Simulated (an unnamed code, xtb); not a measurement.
PBE-D3(BJ) against CCSD(T) for acetylene, multiplicity 1. Each level is taken at its own relaxed geometries (xtb for GFN-FF, GFN2-xTB; the unnamed code for the rest; where no basis is named, def2-TZVP; correlated levels with the program's default frozen cores; DFT functionals carry a dispersion term only where D3 is named; B3LYP without a tag has the VWN-RPA local term).

The structure compared is the lowest at CCSD(T) among those that both levels reach and that pass the checks made (modes over 15 cm⁻¹, clear bonding, no singlet with degenerate open orbitals and, where defined, T1 under 0.022 for singlets or 0.03 for open shells and <S²> within 0.1 of the pure value). Its geometry at PBE-D3(BJ):

```xyz
4

C     -0.5650     0.0766    -0.1987
C      0.5650    -0.0766     0.1987
H     -1.5672     0.2124    -0.5511
H      1.5672    -0.2125     0.5512
```
Charge 0, spin multiplicity 1.

```
quantity                               GFN-FF  GFN2-xTB  B3LYP/6-31G*  HF/STO-3G     HF  PBE-D3(BJ)  MP2/6-31G*  CCSD(T)
-------------------------------------  ------  --------  ------------  ---------  -----  ----------  ----------  -------
mean C–C bond (Å)                       1.209     1.194         1.205      1.168  1.180       1.208       1.218        …
mean C–H bond (Å)                       1.067     1.050         1.067      1.065  1.055       1.071       1.066        …
highest mode (cm⁻¹)                         -      3428          3541       4023   3668        3444        3568        …
harmonic zero-point energy (kcal/mol)       -     16.61         16.71      20.36  18.25       16.24       16.15        …
```

### Question
Estimate the withheld CCSD(T) values from the levels shown.

### Answer

- mean C–C bond (Å), CCSD(T): 1.210
- mean C–H bond (Å), CCSD(T): 1.066
- highest mode (cm⁻¹), CCSD(T): 3495
- harmonic zero-point energy (kcal/mol), CCSD(T): 16.46

PBE-D3(BJ) − CCSD(T): mean C–C bond (Å) -0.002; mean C–H bond (Å) +0.005; highest mode (cm⁻¹) -50; harmonic zero-point energy (kcal/mol) -0.21.

A dash: that level gave no like point that passes the checks, or, for GFN-FF, its modes and saddle points are not compared.

The ab initio and DFT runs are restricted. Only some starts were tried; other isomers or loose complexes may lie lower. Modes are matched by rank, not by symmetry. 

CCSD(T) is a level with limits of its own, so these are differences from it and not errors. Differences are taken before rounding.
GFN-FF builds its bonding topology from the geometry at which each relaxation starts.
Bonds are judged by distance (1.2 times the sum of covalent radii, 1.32 for bridging hydrogen, 1.5 where pieces are held stiffly; atoms across a flat four-ring of two O, N, S or halogen bridges, and doubly bridged s-block atoms, are not joined).
